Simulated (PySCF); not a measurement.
# CCSD(T)/ANO-RCC-VDZP (sfX2C) run of S2F2 (Difluorodisulfane)

What is the vertical singlet–triplet gap of S2F2 (Difluorodisulfane) at CCSD(T)/ANO-RCC-VDZP (sfX2C)? The job is set up through a Python script.

The results are computed with PySCF 2.14.0.

### Step 1. Starting point

The species is S2F2 (4 atoms), meant as a singlet with charge 0. SMILES: `FSSF`. The coordinates come from a PBE0-D4/def2-TZVP relaxation.

Bond lengths: F1–S2 1.631 Å, S2–S3 1.890 Å, S3–F4 1.631 Å. Angles: F1–S2–S3 108.6°, S2–S3–F4 108.6°.

### Step 2. The energy at CCSD(T)/ANO-RCC-VDZP (sfX2C)

job.py

```python
from pyscf import gto, scf, cc

molecule = gto.Mole()
molecule.atom = [
    ('F', (-1.783750, -0.199930, -0.621590)),
    ('S', (-0.467670, 0.764150, -0.632370)),
    ('S', (1.044990, -0.276390, -0.184720)),
    ('F', (1.206410, -0.287820, 1.438680)),
]
molecule.verbose = 3
molecule.max_memory = 1860
molecule.basis = 'ano-rcc-vdzp'
molecule.build()

mf = scf.RHF(molecule)
mf = mf.x2c()
mf.conv_tol = 1e-10
mf.kernel()
if not mf.converged:
    mf = mf.newton().run(mf.mo_coeff, mf.mo_occ)

mycc = cc.CCSD(mf, frozen=12)
mycc.kernel()
e_t = mycc.ccsd_t()
energy = mycc.e_tot + e_t
print('Final energy', energy)
```

Run with:

```sh
OMP_NUM_THREADS=1 python job.py
```

Output:

```text
converged SCF energy = -996.315772887233
E(CCSD) = -996.9856674393943  E_corr = -0.6698945521614283
CCSD(T) correction = -0.0228631642372112
Final energy -997.0085306036316
```

It took 13 s on 1 thread of Arm Neoverse V1, shared host; peak memory 0.2 GiB.

### Step 3. The triplet, same level

calc.py

```python
from pyscf import gto, scf, cc

mol = gto.M(
    atom='''
F     -3.370799    -0.377813    -1.174635
S     -0.883768     1.444034    -1.195006
S      1.974745    -0.522301    -0.349070
F      2.279784    -0.543901     2.718711
''',
    unit='bohr',
    verbose=3,
    max_memory=1860,
    basis='ano-rcc-vdzp',
    spin=2,
)

hf = scf.UHF(mol)
hf = hf.sfx2c1e()
hf.conv_tol = 1e-10
hf.kernel()
if not hf.converged:
    hf = hf.newton().run(hf.mo_coeff, hf.mo_occ)

mycc = cc.CCSD(hf, frozen=12)
mycc.kernel()
e_t = mycc.ccsd_t()
etot = mycc.e_tot + e_t
print(f'total energy: {etot:.8f} hartree')
```

Run with:

```sh
OMP_NUM_THREADS=1 python calc.py
```

Output:

```text
WARN: HOMO -0.0215017936560391 >= LUMO -0.298033800272898

converged SCF energy = -996.1495772132  <S^2> = 2.0621113  2S+1 = 3.0411257
E(UCCSD) = -996.8219087114384  E_corr = -0.6723314982388024
UCCSD(T) correction = -0.0262312740440639
total energy: -996.84813999 hartree
```

Wall time 58 s (1 thread of Arm Neoverse V1, shared host); peak memory 0.42 GiB.

### Step 4. Results

Level: CCSD(T)/ANO-RCC-VDZP (sfX2C), 12 core orbitals frozen.

| quantity | value |
| --- | --- |
| singlet: total energy | -997.00853 Eh |
| singlet: dipole moment (Hartree–Fock density) | 2.04 D |
| singlet: HOMO energy (Hartree–Fock orbitals) | -11.75 eV |
| singlet: LUMO energy (Hartree–Fock orbitals) | 2.22 eV |
| singlet: HOMO–LUMO gap (Hartree–Fock orbitals) | 13.97 eV |
| singlet: correlation energy (12 core orbitals frozen) | -692.8 mEh |
| singlet: (T) correction | -22.86 mEh |
| singlet: T1 diagnostic | 0.021 |
| triplet: total energy | -996.84814 Eh |
| triplet: dipole moment (Hartree–Fock density) | 2.04 D |
| triplet: HOMO energy (Hartree–Fock orbitals) (highest over α and β) | -7.12 eV |
| triplet: LUMO energy (Hartree–Fock orbitals) (lowest over α and β) | -2.16 eV |
| triplet: correlation energy (12 core orbitals frozen) | -698.6 mEh |
| triplet: (T) correction | -26.23 mEh |
| triplet: ⟨S²⟩ of the reference determinant | 2.062 |
| triplet: T1 diagnostic | 0.027 |
| vertical energy of the triplet above the singlet | 4.364 eV |

At this shape the triplet lies 4.36 eV (421 kJ/mol) above the singlet. The T1 diagnostic (singlet) of 0.021 is above the customary mark for such species, so a single reference may not serve. Mulliken charges (singlet) of the mean-field density run from -0.36 on F1 to +0.36 on S2; they depend strongly on the basis. The triples (singlet) make up 3.3 % of the correlation energy. The triples (triplet) make up 3.8 % of the correlation energy.
